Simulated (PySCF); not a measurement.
# CH4S2 (SMILES CSS) at 4 levels

We compute a comparison of 4 runs (BLYP/aug-cc-pVDZ, PBE/aug-cc-pVDZ, revPBE/aug-cc-pVDZ, wB97X/aug-cc-pVDZ) of CH4S2. 

Program for the calculation: PySCF 2.14.0.

## (1) The molecule

CH4S2 has 7 atoms, charge 0, and is taken as a singlet. As SMILES, `CSS`. The coordinates come from a PBE0-D4/def2-TZVP relaxation. This is one conformer, not always the lowest.

Bond lengths: C1–S2 1.802 Å, S2–S3 2.037 Å, C1–H4 1.090 Å, C1–H5 1.089 Å, C1–H6 1.093 Å, S3–H7 1.349 Å. Angles: C1–S2–S3 103.0°, S2–C1–H4 111.1°, S2–C1–H5 110.8°, S2–C1–H6 106.0°, S2–S3–H7 99.3°, H4–C1–H5 110.4°, H4–C1–H6 109.2°, H5–C1–H6 109.3°.

## (2) The energy at BLYP/aug-cc-pVDZ (run 1)

calc.py reads:

```python
from pyscf import gto, dft

mol = gto.Mole()
mol.atom = '''
C     -0.757700     0.531000    -0.254500
S      0.410700     0.313400     1.100600
S      1.938900    -0.712100     0.227800
H     -1.170500    -0.425600    -0.574100
H     -0.285300     1.039300    -1.094100
H     -1.562500     1.156200     0.139800
H      1.487600    -1.970200     0.408600
'''
mol.max_memory = 1860
mol.basis = 'aug-cc-pvdz'
mol.spin = 0
mol.verbose = 3
mol.build()

mf = dft.RKS(mol)
mf.xc = 'blyp'
mf.grids.level = 5
mf.conv_tol = 1e-10
mf.kernel()
if not mf.converged:
    mf = mf.newton().run(mf.mo_coeff, mf.mo_occ)

energy = mf.e_tot
print(f'total energy: {energy:.8f} hartree')
```

Launch:

```console
OMP_NUM_THREADS=1 python calc.py
```

The log of the run:

```text
converged SCF energy = -836.868939529796
total energy: -836.86893953 hartree
```

Wall time 26 s (1 thread of AMD EPYC (Zen 3), shared host); peak memory 0.6 GiB.

## (3) A single-point energy at PBE/aug-cc-pVDZ (run 2)

input.xyz reads:

```xyz
7

C     -0.757700     0.531000    -0.254500
S      0.410700     0.313400     1.100600
S      1.938900    -0.712100     0.227800
H     -1.170500    -0.425600    -0.574100
H     -0.285300     1.039300    -1.094100
H     -1.562500     1.156200     0.139800
H      1.487600    -1.970200     0.408600
```

calc.py reads:

```python
from pyscf import gto, dft

mol = gto.Mole()
mol.atom = 'input.xyz'
mol.spin = 0
mol.basis = 'aug-cc-pvdz'
mol.max_memory = 1860
mol.verbose = 4
mol.charge = 0
mol.build()

mf = dft.RKS(mol)
mf.xc = 'pbe'
mf.grids.level = 5
mf.conv_tol = 1e-10
mf.kernel()
if not mf.converged:
    mf = mf.newton().run(mf.mo_coeff, mf.mo_occ)

e_tot = mf.e_tot
print('Final energy', e_tot)
```

Launch:

```console
OMP_NUM_THREADS=1 python calc.py
```

The log of the run:

```text
PySCF version 2.14.0

[... 80 lines left out ...]
converged SCF energy = -836.50495964517
Final energy -836.5049596451698
```

Wall time 25 s (1 thread of AMD EPYC (Zen 3), shared host); peak memory 0.6 GiB.

Run 3 isn't shown in full; the table further down has it.

## (4) The energy at wB97X/aug-cc-pVDZ (run 4)

input.py reads:

```python
# CSS
from pyscf import gto, dft

mol = gto.Mole()
mol.atom = '''
C       -0.757700       0.531000      -0.254500
S        0.410700       0.313400       1.100600
S        1.938900      -0.712100       0.227800
H       -1.170500      -0.425600      -0.574100
H       -0.285300       1.039300      -1.094100
H       -1.562500       1.156200       0.139800
H        1.487600      -1.970200       0.408600
'''
mol.verbose = 3
mol.basis = 'aug-cc-pvdz'
mol.max_memory = 1860
mol.build()

mf = dft.RKS(mol, xc='wb97x')
mf.conv_tol = 1e-10
mf.grids.level = 5
mf.kernel()
if not mf.converged:
    mf = mf.newton().run(mf.mo_coeff, mf.mo_occ)

etot = mf.e_tot
print(f'total energy: {etot:.8f} hartree')
```

Launch:

```console
OMP_NUM_THREADS=1 python input.py
```

The log of the run:

```text
converged SCF energy = -836.888475110786
total energy: -836.88847511 hartree
```

Wall time 53 s (1 thread of AMD EPYC (Zen 3), shared host); peak memory 0.6 GiB.

## (5) All runs side by side

| run | level | energy (Eh) | dipole moment (D) | HOMO energy (eV) | LUMO energy (eV) | wall time |
| --- | --- | --- | --- | --- | --- | --- |
| 1 | BLYP/aug-cc-pVDZ | -836.868940 | 1.71 | -5.62 | -1.53 | 26 s |
| 2 | PBE/aug-cc-pVDZ | -836.504960 | 1.76 | -5.75 | -1.64 | 25 s |
| 3 | revPBE/aug-cc-pVDZ | -836.750715 | 1.76 | -5.72 | -1.57 | 23 s |
| 4 | wB97X/aug-cc-pVDZ | -836.888475 | 1.89 | -9.34 | 1.14 | 53 s |

## (6) Outcome

| quantity | value |
| --- | --- |
| run 4: total energy | -836.88848 Eh |
| run 4: dipole moment | 1.89 D |
| run 4: HOMO energy | -9.34 eV |
| run 4: LUMO energy | 1.14 eV |
| run 4: HOMO–LUMO gap | 10.47 eV |

**Reading.** The dipole moment (its size) runs from 1.71 D (BLYP/aug-cc-pVDZ) to 1.89 D (wB97X/aug-cc-pVDZ). The HOMO–LUMO gap runs from 4.09 eV (BLYP/aug-cc-pVDZ) to 10.47 eV (wB97X/aug-cc-pVDZ). Totals of different functionals can't be ranked against each other. All runs together took 2.1 min, the longest 53 s.
